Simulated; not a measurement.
HC–PH⁺, triplet: reading a ladder of total energies

Geometry: that of the HC–PH, doublet, kept fixed.

```csv
atom,x (Å),y (Å),z (Å)
C,0.0000,-0.1774,1.1234
P,0.0000,0.0987,-0.4729
H,0.0000,0.3439,2.0698
H,0.0000,-1.2623,-0.9241
```

Basis cc-pVDZ. Correlated methods freeze the noble-gas cores, which leaves 10 electrons in 36 orbitals. Prefix R: restricted or restricted open-shell reference; prefix U: unrestricted.

Full CI isn't at hand for all of this; UCCSDT(Q) serves as the reference, and is uncertain by about the last step of the cluster series.

Runs differ by some tens of microhartree through their thresholds and, for an open shell, their frozen cores, so steps under 0.03 kcal/mol mean nothing.

```
    level  total energy (hartree)
      UHF             -379.343731
     UMP2             -379.521814
    UCCSD             -379.560540
 UCCSD(T)             -379.567431
   UCCSDT             -379.568975
UCCSDT(Q)             -379.569434
```

Problem. What is the correlation energy at UCCSDT(Q), and what share of it do UMP2 and UCCSD recover?

Solution. E(corr) = -379.569434 − (-379.343731) = -0.225703 hartree = -6.142 eV. UMP2: -0.178083 / -0.225703 = 78.90 %. UCCSD: -0.216809 / -0.225703 = 96.06 %.

Problem. By how many kcal/mol does UCCSD(T) miss UCCSDT(Q) (1 hartree = 627.509 kcal/mol), and which steps make up the rest?

Solution. -379.567431 − (-379.569434) = 0.002003 hartree = 1.26 kcal/mol. Steps: UCCSDT − UCCSD(T) = -0.97, UCCSDT(Q) − UCCSDT = -0.29 kcal/mol. Differences between like states or geometries often cancel part of this.

Cost: 109 timed runs behind this (inputs of 4 atoms) needed 0.3 to 37 s of wall time each (median 2.4 s), on one thread of Arm Neoverse V1. Among them: CCSD(T)/cc-pVDZ (12 runs), 1.1 to 6 s each; CCSDT(Q)/cc-pVDZ (12 runs), 4.3 to 37 s each. Launch command: `dft run in.yaml --threads 1 --pin off --events-out ev --progress --plain --max-ram 2393MiB`. The times give a sense of scale, and aren't a controlled comparison. The hosts were shared, and the program was a development build.
